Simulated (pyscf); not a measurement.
O=GeH–Cl (SMILES [O]=[GeH][Cl]) + H₂ (SMILES [H][H]) → Cl–GeH: (SMILES [Cl][GeH]) [singlet] + H₂O (SMILES O), a concerted two-bond exchange (singlet surface; Ge–O, H–H broken, H–O, H–O formed). Single points on ωB97X-D3(BJ)/def2-SVP structures (PySCF, gas phase). Energies in kcal/mol from the separated reactants.

Small-basis levels: PySCF, no dispersion term, spherical d functions. AM1 to PM7: differences of heats of formation from MOPAC, which are fitted to 298 K values and so differ in kind from electronic energies by zero-point and thermal terms. Cost: rough CPU time at the saddle relative to B3LYP/6-31G*+LANL2DZ, from one job on a shared machine.

| level | barrier | reaction energy | cost |
|---|---|---|---|
| B3LYP/STO-3G | 69.8 | +38.6 | 0.9 |
| M06-2X/6-31G*+LANL2DZ | 59.0 | -14.9 | 2 |
| B3LYP/6-311+G**+LANL2DZ | 46.3 | -27.1 | 1 |
| B3LYP/def2-SVP | 47.2 | -20.5 | 1 |
| AM1 | 34.3 | -19.8 | – |
| PM6 | 55.0 | +24.0 | – |
| PM7 | 45.7 | +18.9 | – |
| ωB97M-D3(BJ)/def2-TZVP | 57.4 | -23.2 | – |

Against the last row the barrier runs from -23.1 (AM1) to +12.4 kcal/mol (B3LYP/STO-3G). ωB97M-D3(BJ)/def2-TZVP has limits of its own. On the product side the descent ends in a bound adduct, 16.5 kcal/mol under the separated species and 97.1 kcal/mol under the saddle at ωB97X-D3(BJ)/def2-TZVP. At ωB97X-D3(BJ)/def2-TZVP the barrier from the zero used here is 61.7 kcal/mol. O=GeH–Cl lies 46.8 kcal/mol over its isomer HO–Ge:–Cl [singlet] (electronic energy, ωB97M-D3(BJ)/def2-TZVP). This is the saddle that the search found; another between the same sides may lie lower. A restricted solution here is unstable towards spin polarisation, so biradical character is likely and single-reference numbers are less safe. In the def2 sets elements up to Kr have no core potential.
